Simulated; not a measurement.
**Relaxing CsY3**

The calculation used an electronic-structure code, DFT PBE, scalar-relativistic, plane waves, PAW. Cutoff 420 eV, Γ-centred k mesh, Gaussian smearing, no spin polarisation in the final step.

The start puts CsY3 on the Ni3Sn (D0_19) structure type (P6_3/mmc, No. 194), with Cs in place of Sn, Y in place of Ni, at a guessed volume.

```yaml
crystal:
  lattice:
    - [7.15675, 0.00000, 0.00000]
    - [-3.57838, 6.19793, 0.00000]
    - [0.00000, 0.00000, 5.74440]
  atoms:
    - { symbol: Cs, position: [0.33333, 0.66667, 0.25000] }
    - { symbol: Cs, position: [0.66667, 0.33333, 0.75000] }
    - { symbol: Y, position: [0.83300, 0.66600, 0.25000] }
    - { symbol: Y, position: [0.16700, 0.83300, 0.75000] }
    - { symbol: Y, position: [0.33400, 0.16700, 0.25000] }
    - { symbol: Y, position: [0.16700, 0.33400, 0.75000] }
    - { symbol: Y, position: [0.83300, 0.16700, 0.25000] }
    - { symbol: Y, position: [0.66600, 0.83300, 0.75000] }
```

Cell and atoms relax at zero pressure; the relaxation can't lower the symmetry of the start. After a coarse first stage the cell is made exact in the group found at 0.06 Å.

Formation energies are uncorrected and refer to the elements' standard structures at the same level.

**Question.** Describe the relaxed structure.

**Answer.** It keeps P6_3/mmc (No. 194). The result has the Ni3Sn (D0_19) structure. Conventional cell: a = 8.966 Å, c = 5.581 Å. Cs has 6 Y at 4.24 Å and 6 Y at 4.52 Å; Y has 6 Y at 3.42–3.44 Å.

```
Cs Y
1.0
     8.96649    0.00000    0.00000
    -4.48324    7.76520    0.00000
     0.00000    0.00000    5.58054
Cs Y
2 6
Direct
  0.33333 0.66667 0.25000
  0.66667 0.33333 0.75000
  0.87224 0.74447 0.25000
  0.12776 0.87224 0.75000
  0.25553 0.12776 0.25000
  0.12776 0.25553 0.75000
  0.87224 0.12776 0.25000
  0.74447 0.87224 0.75000
```

**Question.** What are its volume, energy, density and gap?

**Answer.** The volume per atom is 48.57 Å³ and the density is 3.42 g/cm³. The energy over the elements is 0.60 eV/atom. The gap on the 6×6×8 mesh is 0 eV (a metal).

The final run used a 6×6×8 mesh on its 8-atom cell and 0.10 eV smearing. The k mesh leaves about 4 meV/atom of noise in metals. Symmetry constrained the relaxation, so the result can be a saddle point.

Cost: 4 runs of about 3.7 core-minutes in all, on Intel Xeon 6975P-C (Granite Rapids) (shared hosts).